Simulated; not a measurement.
Cartesian coordinates in Å:
```
C -2.0397 -0.0108 0.2579
N -0.8708 -0.3529 0.5779
C 0.2416 -0.0184 -0.2769
C 1.2028 0.8714 0.4761
N 0.8964 -1.1952 -0.7613
F -0.1887 0.6774 -1.4045
H -2.2782 0.5576 -0.6438
H -2.8609 -0.2965 0.9144
H 2.0600 1.0884 -0.1609
H 1.5362 0.3769 1.3888
H 0.7033 1.8013 0.7476
H 1.3892 -1.6477 -0.0021
H 0.2088 -1.8516 -1.1132
```

The species carries charge 0 and has multiplicity 1.

List the ωB97M-V/def2-TZVPP orbital energies in eV. (Best estimate.)

The program gave: Occupied: -677.13, -394.89, -394.44, -285.12, -282.74, -281.34, -36.28, -29.28, -27.49, -23.75, -21.06, -19.01, -17.40, -17.18, -16.65, -15.54, -14.64, -13.76, -13.50, -13.31, -12.87, -11.64, -10.26, -10.08. Lowest empty: 1.65, 2.57, 3.75, 3.88, 4.12, 4.73, 5.10, 5.21.

Wall-clock time of a run on this molecule (13 atoms): wB97M-V/def2-TZVPP single point, 14 s. It ran on 4 threads of Arm Neoverse V1. The host was shared, and the program was a development build.
